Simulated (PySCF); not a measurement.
Isomers of [C5H7O]- (charge -1), one GFN2-xTB conformer each. Single-point energies are computed at PBE0/pcSseg-1 (PySCF, gas phase, no added dispersion term), electronic only.

```json
{"SMILES": "CC#CCC[O-]", "GFN2-xTB relative energy (kJ/mol)": "89.4"}
{"SMILES": "C=CC/C=C\\[O-]", "GFN2-xTB relative energy (kJ/mol)": "0.0"}
```

Conformers: `[CH3:1][C:2]#[C:3][CH2:4][CH2:5][O-:6]` (charge -1) with C3–C4–C5–O6 180°; `[CH2:1]=[CH:2][CH2:3]/[CH:4]=[CH:5]\[O-:6]` (charge -1) with C1–C2–C3–C4 108°, C2–C3–C4–C5 112°.

Task: What does PBE0/pcSseg-1 give for the same structures?

Result: 
```
       SMILES  PBE0/pcSseg-1 E (Eh)  PBE0/pcSseg-1 (kJ/mol)  GFN2-xTB (kJ/mol)  point group
C=CC/C=C\[O-]            -269.59289                     0.0                0.0           C1
   CC#CCC[O-]            -269.53487                   152.3               89.4            –
```

Both levels put the same isomer lowest.

Timing: of two timed runs behind this (PBE0/pcSseg-1 NMR shielding; inputs of 13 atoms), the shorter took 13 s of wall time and the longer 17 s, on one thread of Arm Neoverse V1 (where recorded). Some hosts were shared, so the times are rough.
